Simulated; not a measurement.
Stretching the Cl1–Cl2 bond in Cl2 (multiplicity 1 held). Energies count from the point at 2.013 Å.


Unrestricted levels (U-) break spin symmetry where that is lower. Active spaces are followed from rest. Curves can end on different states.

Cores are frozen in the correlated methods.

The values were computed with an electronic-structure code. Values without a source in brackets are computed.

Energies in eV.

```json
[
 {"R (Å)": "1.611", "U-SCS-MP2/cc-pV(D+d)Z": "3.36", "U-CCSD/cc-pV(D+d)Z": "3.38", "FIC-NEVPT4(SD) on CASSCF(14,8)/cc-pV(D+d)Z": "3.45", "FIC-MRCISD on CASSCF(14,8)/cc-pV(D+d)Z": "3.43", "FIC-MRCISD+Q on CASSCF(14,8)/cc-pV(D+d)Z": "3.43"},
 {"R (Å)": "1.812", "U-SCS-MP2/cc-pV(D+d)Z": "0.60", "U-CCSD/cc-pV(D+d)Z": "0.61", "FIC-NEVPT4(SD) on CASSCF(14,8)/cc-pV(D+d)Z": "0.64", "FIC-MRCISD on CASSCF(14,8)/cc-pV(D+d)Z": "0.64", "FIC-MRCISD+Q on CASSCF(14,8)/cc-pV(D+d)Z": "0.64"},
 {"R (Å)": "2.013", "U-SCS-MP2/cc-pV(D+d)Z": "0.00", "U-CCSD/cc-pV(D+d)Z": "0.00", "FIC-NEVPT4(SD) on CASSCF(14,8)/cc-pV(D+d)Z": "0.00", "FIC-MRCISD on CASSCF(14,8)/cc-pV(D+d)Z": "0.00", "FIC-MRCISD+Q on CASSCF(14,8)/cc-pV(D+d)Z": "0.00"},
 {"R (Å)": "2.215", "U-SCS-MP2/cc-pV(D+d)Z": "0.50", "U-CCSD/cc-pV(D+d)Z": "0.25", "FIC-NEVPT4(SD) on CASSCF(14,8)/cc-pV(D+d)Z": "0.19", "FIC-MRCISD on CASSCF(14,8)/cc-pV(D+d)Z": "0.18", "FIC-MRCISD+Q on CASSCF(14,8)/cc-pV(D+d)Z": "0.18"},
 {"R (Å)": "2.416", "U-SCS-MP2/cc-pV(D+d)Z": "1.40", "U-CCSD/cc-pV(D+d)Z": "0.82", "FIC-NEVPT4(SD) on CASSCF(14,8)/cc-pV(D+d)Z": "0.61", "FIC-MRCISD on CASSCF(14,8)/cc-pV(D+d)Z": "0.59", "FIC-MRCISD+Q on CASSCF(14,8)/cc-pV(D+d)Z": "0.61"},
 {"R (Å)": "2.718", "U-SCS-MP2/cc-pV(D+d)Z": "1.77", "U-CCSD/cc-pV(D+d)Z": "1.47", "FIC-NEVPT4(SD) on CASSCF(14,8)/cc-pV(D+d)Z": "1.22", "FIC-MRCISD on CASSCF(14,8)/cc-pV(D+d)Z": "1.17", "FIC-MRCISD+Q on CASSCF(14,8)/cc-pV(D+d)Z": "1.20"},
 {"R (Å)": "3.020", "U-SCS-MP2/cc-pV(D+d)Z": "1.87", "U-CCSD/cc-pV(D+d)Z": "1.70", "FIC-NEVPT4(SD) on CASSCF(14,8)/cc-pV(D+d)Z": "1.59", "FIC-MRCISD on CASSCF(14,8)/cc-pV(D+d)Z": "1.53", "FIC-MRCISD+Q on CASSCF(14,8)/cc-pV(D+d)Z": "1.57"},
 {"R (Å)": "3.524", "U-SCS-MP2/cc-pV(D+d)Z": "1.89", "U-CCSD/cc-pV(D+d)Z": "1.75", "FIC-NEVPT4(SD) on CASSCF(14,8)/cc-pV(D+d)Z": "1.82", "FIC-MRCISD on CASSCF(14,8)/cc-pV(D+d)Z": "1.76", "FIC-MRCISD+Q on CASSCF(14,8)/cc-pV(D+d)Z": "1.80"},
 {"R (Å)": "4.027", "U-SCS-MP2/cc-pV(D+d)Z": "1.89", "U-CCSD/cc-pV(D+d)Z": "1.75", "FIC-NEVPT4(SD) on CASSCF(14,8)/cc-pV(D+d)Z": "1.86", "FIC-MRCISD on CASSCF(14,8)/cc-pV(D+d)Z": "1.80", "FIC-MRCISD+Q on CASSCF(14,8)/cc-pV(D+d)Z": "1.84"},
 {"R (Å)": "4.631", "U-SCS-MP2/cc-pV(D+d)Z": "1.90", "U-CCSD/cc-pV(D+d)Z": "1.76", "FIC-NEVPT4(SD) on CASSCF(14,8)/cc-pV(D+d)Z": "1.87", "FIC-MRCISD on CASSCF(14,8)/cc-pV(D+d)Z": "1.80", "FIC-MRCISD+Q on CASSCF(14,8)/cc-pV(D+d)Z": "1.85"},
 {"R (Å)": "5.436", "U-SCS-MP2/cc-pV(D+d)Z": "1.90", "U-CCSD/cc-pV(D+d)Z": "1.76", "FIC-NEVPT4(SD) on CASSCF(14,8)/cc-pV(D+d)Z": "1.87", "FIC-MRCISD on CASSCF(14,8)/cc-pV(D+d)Z": "1.81", "FIC-MRCISD+Q on CASSCF(14,8)/cc-pV(D+d)Z": "1.85"},
 {"R (Å)": "6.443", "U-SCS-MP2/cc-pV(D+d)Z": "1.90", "U-CCSD/cc-pV(D+d)Z": "1.76", "FIC-NEVPT4(SD) on CASSCF(14,8)/cc-pV(D+d)Z": "1.88", "FIC-MRCISD on CASSCF(14,8)/cc-pV(D+d)Z": "1.81", "FIC-MRCISD+Q on CASSCF(14,8)/cc-pV(D+d)Z": "1.85"},
 {"R (Å)": "8.054", "U-SCS-MP2/cc-pV(D+d)Z": "1.90", "U-CCSD/cc-pV(D+d)Z": "1.76", "FIC-NEVPT4(SD) on CASSCF(14,8)/cc-pV(D+d)Z": "1.88", "FIC-MRCISD on CASSCF(14,8)/cc-pV(D+d)Z": "1.81", "FIC-MRCISD+Q on CASSCF(14,8)/cc-pV(D+d)Z": "1.86"}
]
```

Doubts at one or more of the structures used: a spin-contaminated determinant (U-SCS-MP2/cc-pV(D+d)Z, U-CCSD/cc-pV(D+d)Z); T1 above 0.05 (U-CCSD/cc-pV(D+d)Z); the program's own flag: other amplitudes (U-CCSD/cc-pV(D+d)Z).
